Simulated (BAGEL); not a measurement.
**NSF3 (thiazyl trifluoride): HF/6-31G(d) (density fitting with cc-pvqz-jkfit, spherical functions)**

What is the energy change on altering one bond length of NSF3 (thiazyl trifluoride) at HF/6-31G* (density fitting with cc-pvqz-jkfit, spherical functions)? 

Program for the calculation: BAGEL 1.2.2.

8 further runs of the same task are left out: 7 that didn't finish, 1 set aside as unsound or not needed.

### Step 1. The structure to begin with

NSF3: 5 atoms, total charge 0, spin state singlet. As SMILES, `N#S(F)(F)F`. The shape is that of a PBE0-D4/def2-TZVP optimisation.

Bond lengths: N1–S2 1.409 Å, S2–F3 1.555 Å, S2–F4 1.555 Å, S2–F5 1.555 Å. Angles: N1–S2–F3 122.6°, N1–S2–F4 122.6°, N1–S2–F5 122.6°, F3–S2–F4 93.7°, F3–S2–F5 93.7°, F4–S2–F5 93.7°.

### Step 2. The energy at HF/6-31G(d) (density fitting with cc-pvqz-jkfit, spherical functions)

Input file job.json:

```json
{ "bagel" : [

{
  "title" : "molecule",
  "basis" : "6-31gs.json",
  "df_basis" : "cc-pvqz-jkfit",
  "angstrom" : "true",
  "geometry" : [
    { "atom" : "N", "xyz" : [   -0.349630,   -0.004150,    1.591380 ] },
    { "atom" : "S", "xyz" : [   -0.047340,   -0.000560,    0.215490 ] },
    { "atom" : "F", "xyz" : [    1.023370,   -0.939300,   -0.408980 ] },
    { "atom" : "F", "xyz" : [   -1.108620,   -0.317610,   -0.875740 ] },
    { "atom" : "F", "xyz" : [    0.482210,    1.261610,   -0.522150 ] }
  ]
},
{
  "title" : "hf",
  "charge" : 0
},
{
  "title" : "print",
  "file" : "orbitals.molden",
  "orbitals" : "true"
}

]}
```

The basis set 6-31G* is read from a file made from the Basis Set Exchange's data (not shown).

Command:

```console
$ BAGEL_NUM_THREADS=1 BAGEL job.json > job.out
```

Log:

```text
* using 1 threads per process

  ===============================================================
  ===============================================================

  *** Geometry ***

  { "atom" : "N", "xyz" : [     -0.660705,     -0.007842,      3.007272 ] },
  { "atom" : "S", "xyz" : [     -0.089460,     -0.001058,      0.407217 ] },
  { "atom" : "F", "xyz" : [      1.933889,     -1.775020,     -0.772860 ] },
  { "atom" : "F", "xyz" : [     -2.094988,     -0.600196,     -1.654909 ] },
  { "atom" : "F", "xyz" : [      0.911245,      2.384097,     -0.986720 ] },

  Number of auxiliary basis functions:      572

  Since a DF basis is specified, we compute 2- and 3-index integrals:
    o Being stored without compression. Storage requirement is 0.025 GB

  Number of basis functions:       74
  Number of electrons      :       50

    * METHOD: MOLECULE                             0.27

  *** RHF ***

  === Nuclear Repulsion ===
   284.2267288994

      * DIIS with orbital gradients will be used.

  === RHF iteration (6-31gs.json) ===
      0       -749.69041842          0.03200688           0.08
      1       -749.85398497          0.02404674           0.08
      2       -750.07358062          0.00244523           0.07
      3       -750.07642508          0.00087077           0.07
      4       -750.07704711          0.00017888           0.07
      5       -750.07709917          0.00006817           0.08
      6       -750.07710643          0.00002399           0.08
      7       -750.07710727          0.00000848           0.07
      8       -750.07710730          0.00000557           0.07
      9       -750.07710731          0.00000141           0.07
     10       -750.07710731          0.00000062           0.08
     11       -750.07710732          0.00000011           0.08
     12       -750.07710732          0.00000003           0.08
     13       -750.07710732          0.00000001           0.08
     14       -750.07710732          0.00000000           0.08
    * SCF iteration converged.

    * Permanent dipole moment:
           (   -0.190534,    -0.002270,     0.867186) a.u.

    * METHOD: HF                                   1.28

    * METHOD: PRINT                                0.01

  ===============================================================
```

Run time: 1.7 s. Hardware: 1 thread of Arm Neoverse V2, shared host; peak memory 0.11 GiB.

### Step 3. The distorted shape at the same level

Input file job.json:

```json
{ "bagel": [

{
  "title": "molecule",
  "basis": "6-31gs.json",
  "df_basis": "cc-pvqz-jkfit",
  "angstrom": "true",
  "geometry": [
    { "atom": "N", "xyz": [      -0.985088,      -1.518749,       2.476545 ] },
    { "atom": "S", "xyz": [      -0.682798,      -1.515159,       1.100655 ] },
    { "atom": "F", "xyz": [       0.387912,      -2.453899,       0.476185 ] },
    { "atom": "F", "xyz": [      -1.744078,      -1.832209,       0.009425 ] },
    { "atom": "F", "xyz": [       0.482210,       1.261610,      -0.522150 ] }
  ]
},

{ "title": "hf", "charge": 0 },

{ "title": "print", "file": "orbitals.molden", "orbitals": "true" }

]}
```

The basis set 6-31G* is read from a file made from the Basis Set Exchange's data (not shown).

Command:

```console
$ BAGEL_NUM_THREADS=1 BAGEL job.json > job.out
```

Log:

```text
* using 1 threads per process

  ===============================================================
  ===============================================================

  *** Geometry ***

  { "atom" : "N", "xyz" : [     -1.861547,     -2.870020,      4.679992 ] },
  { "atom" : "S", "xyz" : [     -1.290301,     -2.863236,      2.079937 ] },
  { "atom" : "F", "xyz" : [      0.733047,     -4.637197,      0.899859 ] },
  { "atom" : "F", "xyz" : [     -3.295830,     -3.462373,      0.017811 ] },
  { "atom" : "F", "xyz" : [      0.911245,      2.384097,     -0.986720 ] },

  Number of auxiliary basis functions:      572

  Since a DF basis is specified, we compute 2- and 3-index integrals:
    o Being stored without compression. Storage requirement is 0.025 GB

  Number of basis functions:       74
  Number of electrons      :       50

    * METHOD: MOLECULE                             0.27

  *** RHF ***

  === Nuclear Repulsion ===
   236.8458270140

      * DIIS with orbital gradients will be used.

  === RHF iteration (6-31gs.json) ===
      0       -749.26845826          0.03285771           0.08
      1       -748.35688844          0.04302279           0.07
      2       -749.64109716          0.01427000           0.07
      3       -749.74582451          0.00626880           0.07
      4       -749.78669382          0.00243444           0.07
      5       -749.80254792          0.00206049           0.07
      6       -749.80744290          0.00231306           0.07
      7       -749.80991882          0.00137438           0.08
      8       -749.81154214          0.00027387           0.08
      9       -749.81163115          0.00022516           0.08
     10       -749.81166902          0.00011852           0.08
     11       -749.81169988          0.00009497           0.08
     12       -749.81170833          0.00004119           0.08
     13       -749.81170945          0.00000835           0.08
     14       -749.81170964          0.00000479           0.08
     15       -749.81170971          0.00000382           0.08
     16       -749.81170977          0.00000332           0.08
     17       -749.81170981          0.00000290           0.09
     18       -749.81170990          0.00000269           0.09
     19       -749.81170995          0.00000212           0.08
     20       -749.81171001          0.00000105           0.08
     21       -749.81171002          0.00000057           0.08
     22       -749.81171002          0.00000036           0.08
     23       -749.81171002          0.00000022           0.08
     24       -749.81171002          0.00000015           0.08
     25       -749.81171002          0.00000011           0.08
     26       -749.81171002          0.00000007           0.08
     27       -749.81171002          0.00000006           0.08
     28       -749.81171002          0.00000005           0.08
     29       -749.81171002          0.00000004           0.08
     30       -749.81171002          0.00000004           0.07
     31       -749.81171002          0.00000003           0.07
     32       -749.81171002          0.00000002           0.07
     33       -749.81171002          0.00000001           0.07
    * SCF iteration converged.

    * Permanent dipole moment:
           (    1.038724,     2.729136,    -1.109489) a.u.

    * METHOD: HF                                   2.81

    * METHOD: PRINT                                0.01

  ===============================================================
```

It took 3.3 s on 1 thread of Arm Neoverse V2, shared host; peak memory 0.11 GiB.

### Step 4. What came out

Level: HF/6-31G* (density fitting with cc-pvqz-jkfit, spherical functions).

```
                                                         quantity          value
                                        first shape: total energy  -750.07711 Eh
                                       first shape: dipole moment         2.26 D
                                         first shape: HOMO energy      -13.00 eV
                                         first shape: LUMO energy        3.92 eV
                                       first shape: HOMO–LUMO gap       16.92 eV
                                    distorted shape: total energy  -749.81171 Eh
                                   distorted shape: dipole moment         7.94 D
                                     distorted shape: HOMO energy       -9.53 eV
                                     distorted shape: LUMO energy       -4.52 eV
                                   distorted shape: HOMO–LUMO gap        5.00 eV
energy change with the S2–F5 bond stretched from 1.555 to 3.421 Å       7.222 eV
```

What this shows: One bond (distorted shape) is far stretched, which a spin-restricted single reference describes badly; a broken-symmetry solution may lie lower. With the S2–F5 bond stretched from 1.555 to 3.421 Å the energy rises by 7.22 eV (167 kcal/mol). The first shape isn't relaxed at this level, so the change isn't measured from a minimum. A restricted reference can't describe the breaking bond well at this length.
